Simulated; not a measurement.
Job for the program: R-wB97X-V/def2-TZVPPD on CH5N (SMILES CN) with ghost functions, monomers drawn apart or pushed together. Files ending in .json are basis or fitting sets from the Basis Set Exchange.

Input:
```yaml
crystal:
  periodic: [false, false, false]
  atoms:
    - {symbol: C, position_ang: [-0.23789016, -0.82506165, 5.19201276]}
    - {symbol: N, position_ang: [0.67956027, -0.15581174, 4.24053732]}
    - {symbol: H, position_ang: [-1.08424334, -0.16682147, 5.37637489]}
    - {symbol: H, position_ang: [0.25324419, -1.06399233, 6.13605677]}
    - {symbol: H, position_ang: [-0.60754303, -1.73834183, 4.73064633]}
    - {symbol: H, position_ang: [1.04590917, 0.69992978, 4.64905869]}
    - {symbol: H, position_ang: [1.48442533, -0.74794242, 4.05351157]}
basis:
  gaussian:
    orbitals: def2-TZVPPD.json
    ghost_atoms:
      - {symbol: Al, position_ang: [-0.32761636, 0.59589039, 1.67060197]}
      - {symbol: H, position_ang: [-0.75494524, -0.86569892, 1.18550596]}
      - {symbol: H, position_ang: [0.92990965, 1.27227927, 0.95262748]}
      - {symbol: H, position_ang: [-1.49152111, 1.56324468, 2.18414292]}
hamiltonian:
  xc: {name: wB97X-V}
scf: {lower_state_search: off}
```

It printed:

```
WARN dft: RAYON_NUM_THREADS=1 ignored (pool sized by the plan → 1); use --threads N
Functional definition: wB97X-V
these checks for a lower state are left out or cut short: stability, starts, cluster_reference, orbital_swaps, neighbouring_geometries, increment
integrals: 0.21 GiB planned
1101 factors; their error is unknown
integrals: 0.25 GiB planned
375 factors; integrals over basis functions are off by at most 3.4e-5 eV
mean field: 1.68 GiB planned
mean field evaluation 1: about -2605.2420 eV, gradient 4.1e1 eV
mean field evaluation 2: about -2606.1176 eV, gradient 3.6e1 eV
mean field evaluation 4: about -2608.6517 eV, gradient 1.2e0 eV
mean field evaluation 8: about -2608.6450 eV, gradient 4.8e-1 eV
mean field evaluation 16: about -2608.6453 eV, gradient 1.9e-5 eV
mean field -2608.64530435 eV, -95.8659467314 hartree, gradient 2.9e-6 eV, S^2 0.000000; 0 other end points of the search recorded, 0 dependent functions left out
reference -2608.64530240 eV, -95.8659466598 hartree; 9, 9 occupied and 249, 249 virtual orbitals, 1101 factors
Total energy: -2608.64530240 eV, -95.8659466598 hartree
Checks for a lower state left out: stability, starts, cluster_reference, orbital_swaps, neighbouring_geometries, increment
```

The calculation finished and met its thresholds.

Cost: roughly 11 core-seconds.
